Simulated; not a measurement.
Born–Oppenheimer molecular dynamics of C2H4FNO (9 atoms, charge 0, multiplicity 1). It starts from a relaxed structure.

These are results of UKS B3LYP/STO-3G, not measurements.

| Item | Value |
| --- | --- |
| ensemble | NVE (Milne-controlled integrator) |
| time step | 0.25 fs |
| steps asked | 400 |
| starting velocities drawn for | 300 K |
| seed | 661031 |

First frame:

```xyz
9
Properties=species:S:1:pos:R:3
O -1.663 0.151 1.187
C -0.506 0.624 1.159
N 0.554 0.140 0.301
C 0.196 -0.674 -0.903
F -0.111 0.123 -2.023
H -0.108 1.429 1.837
H 1.357 0.799 0.166
H -0.688 -1.289 -0.597
H 1.058 -1.350 -1.142
```

(1) How far do the bonds stretch over the last three quarters of this one trajectory? (Pairs bonded in most of those frames.)

## Answers

(1) 
```json
{"bond": "O1–C2", "mean (Å)": "1.251", "spread (Å)": "0.009", "shortest": "1.24", "longest": "1.27"}
{"bond": "C2–N3", "mean (Å)": "1.447", "spread (Å)": "0.028", "shortest": "1.41", "longest": "1.50"}
{"bond": "C2–H6", "mean (Å)": "1.126", "spread (Å)": "0.014", "shortest": "1.10", "longest": "1.15"}
{"bond": "N3–C4", "mean (Å)": "1.498", "spread (Å)": "0.016", "shortest": "1.47", "longest": "1.52"}
{"bond": "N3–H7", "mean (Å)": "1.049", "spread (Å)": "0.022", "shortest": "1.02", "longest": "1.08"}
{"bond": "C4–F5", "mean (Å)": "1.415", "spread (Å)": "0.030", "shortest": "1.36", "longest": "1.45"}
{"bond": "C4–H8", "mean (Å)": "1.122", "spread (Å)": "0.012", "shortest": "1.10", "longest": "1.14"}
{"bond": "C4–H9", "mean (Å)": "1.121", "spread (Å)": "0.009", "shortest": "1.11", "longest": "1.14"}
```

Mean temperature of the second half: 150 K. The conserved energy stayed within 0.0014 meV per atom of its start (net change -0.00011 meV per atom), so the integration is sound. Over the second half the temperature averaged 0.50 of the 300 K drawn at the start: a run that starts near a minimum puts about half its kinetic energy into the potential. A run of 0.1 ps of so small a system gives no equilibrium averages. Limits of this set-up: minimal basis.

The run took 13 min on 1 thread of AMD EPYC 7R43 64-Core Processor (Zen 3), on a shared host, peak memory 0.14 GiB.
